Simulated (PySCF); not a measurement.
Electric field gradients and quadrupole coupling constants

Species: C4H9NO.
Geometry (PBE0-D3(BJ)/def2-SVP, Å), atoms numbered from 1 in this order:
```
atom  x, y, z in Å
C1    -0.6465   -1.3207   -0.0230
C2    -0.0629    0.0858   -0.1784
C3    -1.1445    1.1230   -0.4303
C4     0.7302    0.4419    1.0777
N5     1.9804   -0.0916    1.1344
O6     0.2731    1.1202    1.9743
H7    -1.3210   -1.3598    0.8465
H8    -1.2264   -1.6017   -0.9153
H9     0.1378   -2.0783    0.1256
H10    0.6397    0.0770   -1.0318
H11   -1.7241    0.8713   -1.3311
H12   -0.7156    2.1269   -0.5614
H13   -1.8270    1.1711    0.4303
H14    2.5364    0.0700    1.9636
H15    2.3703   -0.6352    0.3794
```

Field gradients from the PBE0/pcSseg-1 density (PySCF, non-relativistic), principal values in atomic units, ordered |Vxx| ≤ |Vyy| ≤ |Vzz|:

| atom | Vxx | Vyy | Vzz |
| --- | --- | --- | --- |
| N5 | 0.4872 | 0.5057 | -0.9929 |
| O6 | 0.7916 | 0.8341 | -1.6258 |

Find the asymmetry η = (Vxx − Vyy)/Vzz and the couplings χ = eQV/h (234.96 MHz × Q in barn × V in au), with Q(14N) = 0.02044 b, Q(17O) = −0.0256 b.

```json
{"atom": "N5", "environment": "amide nitrogen", "nucleus": "14N", "η": "0.02", "χzz (MHz)": "-4.769", "χxx (MHz)": "2.340", "χyy (MHz)": "2.429"}
{"atom": "O6", "environment": "amide oxygen", "nucleus": "17O", "η": "0.03", "χzz (MHz)": "9.78", "χxx (MHz)": "-4.76", "χyy (MHz)": "-5.02"}
```

The gradient is axial or nearly so (η below 0.05) at N5 and O6. 

What is Vzz at O6 in SI units (1 au = 9.71736 × 10²¹ V/m²)?

-1.6258 au = -15.798 × 10²¹ V/m².

What couplings would deuterons (Q(2H) = 0.00286 b) have in place of the hydrogens, at this geometry?

```tsv
atom	bonded to	bond length (Å)	Vzz (au)	η	χzz (kHz)
H7	C1	1.101	0.2880	0.02	194
H8	C1	1.101	0.2921	0.03	196
H9	C1	1.101	0.2924	0.04	196
H10	C2	1.105	0.2781	0.04	187
H11	C3	1.100	0.2933	0.03	197
H12	C3	1.100	0.2936	0.04	197
H13	C3	1.099	0.2911	0.04	196
H14	N5	1.011	0.4022	0.18	270
H15	N5	1.009	0.4102	0.20	276
```

The structure is a single PBE0-D3(BJ)/def2-SVP conformer in the gas phase; no vibrational or solvent corrections. With a basis this small, the couplings can be 20 % off.

The PBE0/pcSseg-1 NMR shielding run behind this (15 atoms in its input) took 15 s on one thread of Intel Xeon at 2.3 GHz. The host was shared with other jobs, which can slow a run.
